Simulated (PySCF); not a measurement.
Method: core-valence-separated Tamm–Dancoff BHandHLYP/aug-pcX-1 (pcseg-1 on H) in PySCF, non-relativistic, gas phase, PBE0-D3(BJ)/def2-SVP geometry. The energies are unshifted.

Main lines of an unknown, eV (oscillator strength): C K: 282.7 (0.057), 282.8 (0.064), 282.9 (0.061), 285.3 (0.007), 285.8 (0.007); N K: 396.2 (0.063), 400.9 (0.007). Listed: the first five lines at most of each edge with a tenth or more of its strongest line's intensity; roots within 0.03 eV on the same or equivalent atoms are summed. Only the lowest roots were sought, and the top ones are left out.

Task: Which candidate gives them?
A. `Cn1cccc1`
B. `Cc1ccc[nH]1`
C. `[H]/N=C/[C@]12C[C@H]1C2`
D. `C=N[C@H]1CC1=C`

Result: D. 

- `C=N[C@H]1CC1=C`: C K: 282.7 (0.057), 282.8 (0.064), 282.9 (0.061), 285.3 (0.007), 285.8 (0.007); N K: 396.2 (0.063), 400.9 (0.007). First C line listed at 282.7 eV, hole on the terminal =CH2 carbon (1s→π*); first N line listed at 396.2 eV, hole on the imine nitrogen.
- `Cc1ccc[nH]1`: C K: 283.8 (0.050), 284.0 (0.062), 284.3 (0.061), 284.4 (0.067), 285.4 (0.012); N K: 400.1 (0.039), 400.6 (0.020), 403.0 (0.004). First C line listed at 283.8 eV, hole on the aromatic CH carbon (1s→π*); first N line listed at 400.1 eV, hole on the pyrrole-type nitrogen (1s→π*).
- `Cn1cccc1`: C K: 283.8 (0.113), 284.3 (0.121), 285.5 (0.028), 286.2 (0.036), 286.5 (0.012); N K: 400.0 (0.040), 402.6 (0.013). First C line listed at 283.8 eV, hole on the aromatic CH carbon; first N line listed at 400.0 eV, hole on the pyrrole-type nitrogen (1s→π*).
- `[H]/N=C/[C@]12C[C@H]1C2`: C K: 283.2 (0.069), 284.9 (0.045), 285.2 (0.009), 285.6 (0.032), 285.7 (0.034); N K: 396.1 (0.056), 399.5 (0.017). First C line listed at 283.2 eV, hole on the imine carbon (1s→π*); first N line listed at 396.1 eV, hole on the imine nitrogen.

One conformer each; other structures than these candidates weren't tested.

The values belong to the conformer `[CH2:1]=[N:2][C@H:3]1[CH2:4][C:5]1=[CH2:6]`: C1–N2–C3–C4 151°.

Run times: 4 timed runs behind this (inputs of 13 atoms) needed 16 to 47 s of wall time each, on one thread of Arm Neoverse V1 or Intel Xeon Platinum 8559C (where recorded). Some hosts were shared, so the times are rough.
